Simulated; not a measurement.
Program: an electronic-structure code.

Input file:

```yaml
crystal:
  periodic: [false, false, false]
  atoms:
    - { symbol: C, position_ang: [-0.192307, 0.643368, -1.28457] }
    - { symbol: C, position_ang: [1.049907, -0.397542, -1.291549] }
    - { symbol: O, position_ang: [1.295536, -1.039228, -0.137398] }
    - { symbol: O, position_ang: [1.71349, -0.548765, -2.370778] }
    - { symbol: H, position_ang: [-0.288304, 1.118609, -2.273588] }
    - { symbol: H, position_ang: [-0.045839, 1.429662, -0.528084] }
    - { symbol: H, position_ang: [-1.136911, 0.129807, -1.047876] }
    - { symbol: C, position_ang: [-0.279059, -0.443331, 1.804491] }
    - { symbol: C, position_ang: [-0.994407, -0.19523, 2.751918] }
    - { symbol: H, position_ang: [0.508584, -0.724548, 0.786552] }
    - { symbol: H, position_ang: [-1.630791, 0.027198, 3.590783] }
total_charge: -1
magnetization:
  spin_polarized: true
basis:
  gaussian: { orbitals: STO-3G }
hamiltonian:
  xc: b3lyp
md:
  timestep: 0.25
  n_steps: 25
  ensemble: npt_langevin
  temperature: 400.0
  initial_velocities: maxwell_boltzmann
  seed: 431899
  pressure: 1.0
```

Command:

```bash
$ dft run input.yaml --threads 1 --pin off --max-ram 2048MiB --backend cpu --events-out ev --progress --plain --runs-dir out
```

What does the program answer?

The input was rejected before any iteration.

```
Error: invalid value for `basis.gaussian`: such a run doesn't read md.pressure; remove what it names
```

Timing: the B3LYP/STO-3G dynamics run behind this (11 atoms in its input) lasted 0.02 s of wall time on one thread of Arm Neoverse V1. The host was shared, and the program was a development build.
